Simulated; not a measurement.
## Tetragonal perovskite KNbO3 (high-temperature phase)

All values below come from r²SCAN (plane waves, PAW).

Run with plane-wave cutoff 560 eV, 8×8×8 k mesh, Fermi–Dirac smearing 0.01 eV, no spin polarisation, scalar-relativistic PAW data made under PBE.

Cell: relaxed at this level.

```yaml
band_gap: 2.01 eV (on the SCF k mesh)
lattice_constant_a: 3.975 Å
lattice_parameter_c: 4.111 Å
bulk_modulus: 117 GPa
```

Note: the relaxation could not lower the start's symmetry, so the cell can be a saddle point above a distorted one; the bulk modulus is −V dP/dV from two relaxed cells at ±2 % in volume.

Spin–orbit coupling is not included.

Computed values are for the static lattice.

It cost around 90 core-seconds (rough) of CPU time.
